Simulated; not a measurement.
in.yaml

```yaml
crystal:
  periodic: [false, false, false]
  atoms:
    - {symbol: C, position_ang: [0.000000, 0.000000, 0.000000]}
    - {symbol: Na, position_ang: [0.000000, 0.000000, 2.228800]}
basis:
  gaussian: {orbitals: cc-pVTZ}
magnetization: {spin_polarized: false, initial_magnetization: 3}
correlation: {method: ccsdt_q, electrons: outside_noble_gas}
```

```sh
$ dft run in.yaml --threads 1 --pin off --events-out ev --progress --plain --max-ram 2393MiB
```

**Question.** Roughly how long does this take on 1 thread of Arm Neoverse V2, shared host, and how much host memory?

**Answer.** 21 s wall and 0.36 GiB.

```
707 factors; integrals over basis functions are off by at most 2.3e-7 eV
mean field evaluation 1: about -5430.8255 eV, gradient 8.5e0 eV
mean field evaluation 2: about -5430.8543 eV, gradient 8.5e0 eV
mean field evaluation 4: about -5430.3734 eV, gradient 5.2e0 eV
mean field evaluation 8: about -5431.2340 eV, gradient 9.6e-1 eV
mean field evaluation 16: about -5431.2469 eV, gradient 2.8e-1 eV
mean field evaluation 32: about -5431.1912 eV, gradient 1.2e0 eV
mean field evaluation 64: about -5428.4987 eV, gradient 2.4e0 eV
mean field evaluation 96: about -5427.1486 eV, gradient 3.5e-4 eV
mean field evaluation 128: about -5428.5413 eV, gradient 7.1e-5 eV
mean field -5431.24955298 eV, -199.5947396389 hartree, gradient 3.6e-6 eV, S^2 3.750000; 2 other end points of the search recorded, 0 dependent functions left out
determinant -5431.24955298 eV, -199.5947396389 hartree, with singles and doubles -5434.29469493 eV, -199.7066465414 hartree
determinant -5429.18366308 eV, -199.5188195854 hartree, with singles and doubles -5431.78168773 eV, -199.6142952303 hartree
determinant -5428.54131927 eV, -199.4952138857 hartree, with singles and doubles -5431.68914967 eV, -199.6108945192 hartree
determinant -5431.24955298 eV, -199.5947396389 hartree, with singles and doubles -5434.25256592 eV, -199.7050983290 hartree
determinant -5429.18366308 eV, -199.5188195854 hartree, with singles and doubles -5431.73891050 eV, -199.6127231960 hartree
determinant -5428.54131927 eV, -199.4952138857 hartree, with singles and doubles -5431.67037603 eV, -199.6102046006 hartree
6 core orbitals not correlated: weight in the atoms' cores, before any rotation towards them, 1.000 or more for the frozen orbitals, at most 0.000 for the correlated occupied ones
reference -5431.24955298 eV, -199.5947396389 hartree; 4, 1 occupied and 54, 57 virtual orbitals, 707 factors
second order -2.52879751 eV of doubles, -0.02329300 eV of singles
cycle   1  -2.88885846 eV  change   -3.4e-1 eV  update   5.1e-2
cycle   2  -3.07831260 eV  change   -1.9e-1 eV  update   2.4e-2
cycle   3  -3.13182622 eV  change   -5.4e-2 eV  update   1.4e-2
cycle   4  -3.12348807 eV  change    8.3e-3 eV  update   6.1e-3
cycle   5  -3.12549768 eV  change   -2.0e-3 eV  update   4.1e-3
cycle   6  -3.12779228 eV  change   -2.3e-3 eV  update   1.8e-3
cycle   7  -3.12730173 eV  change    4.9e-4 eV  update   8.7e-4
cycle   8  -3.12705367 eV  change    2.5e-4 eV  update   5.7e-4
cycle   9  -3.12721025 eV  change   -1.6e-4 eV  update   2.9e-4
cycle  10  -3.12727842 eV  change   -6.8e-5 eV  update   2.1e-4
cycle  11  -3.12723998 eV  change    3.8e-5 eV  update   1.4e-4
cycle  12  -3.12721987 eV  change    2.0e-5 eV  update   6.5e-5
cycle  13  -3.12720354 eV  change    1.6e-5 eV  update   3.9e-5
cycle  14  -3.12720063 eV  change    2.9e-6 eV  update   1.3e-5
cycle  15  -3.12720284 eV  change   -2.2e-6 eV  update   1.1e-5
cycle  16  -3.12720478 eV  change   -1.9e-6 eV  update   3.3e-6
cycle  17  -3.12720480 eV  change   -2.7e-8 eV  update   2.0e-6
cycle  18  -3.12720469 eV  change    1.1e-7 eV  update   1.4e-6
cycle  19  -3.12720458 eV  change    1.2e-7 eV  update   5.7e-7
perturbative correction -0.00369026 eV, -0.0001356146 hartree
Total energy: -5434.38044782 eV, -199.7097979019 hartree
```

For the same geometry and basis full CI lies 0.5 meV higher.
